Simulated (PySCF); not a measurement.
**Computed NMR parameters against published values**

Numbering as in the mapped SMILES `[CH2:1]=[CH:2][O:3][CH:4]([CH3:5])[CH3:6]` (H(Xn): hydrogen on atom n). Ha(C1) is cis to O3; Hb(C1) is trans to O3.

What is known from experiment: δ 1H H(C4) 4.06; H(C5)/H(C6) 1.23 ppm (measured; solution, not stated per compound (mostly CDCl3 or CCl4); Pretsch, Buehlmann, Badertscher, Structure Determination of Organic Compounds, 4th ed. (2009)).

Computed data (PySCF): NMR shieldings at CAM-B3LYP/pcSseg-2/GIAO, PBE0-D3(BJ)/def2-SVP structure. One averaged value for each set of equivalent atoms, single conformer, non-relativistic Hamiltonian, isolated molecule.

Question: How close does the calculation come?

Answer: 
Reference values: measured (solution, not stated per compound (mostly CDCl3 or CCl4); Pretsch, Buehlmann, Badertscher, Structure Determination of Organic Compounds, 4th ed. (2009)).
```
      atoms  quantity  reference  computed
      H(C4)      δ 1H       4.06      4.16
H(C5)/H(C6)      δ 1H       1.23      1.21
```

Computed shifts are σ(ref) − σ with the named reference compound (TMS for H and C) calculated as an isolated molecule at the same level.

Question: How far are the unscaled 1H shifts from the references?

Answer: Mean signed difference +0.04 ppm, mean absolute 0.06 ppm over 2 comparisons; the largest is +0.10 ppm at H(C4) (hydrogen on an sp3 CH bonded to O).

2 of the 4 published NMR values on file for this molecule are compared.

Run time: the CAM-B3LYP/pcSseg-2 NMR shielding run behind this (16 atoms in its input) took 58 s on one thread (processor not recorded).
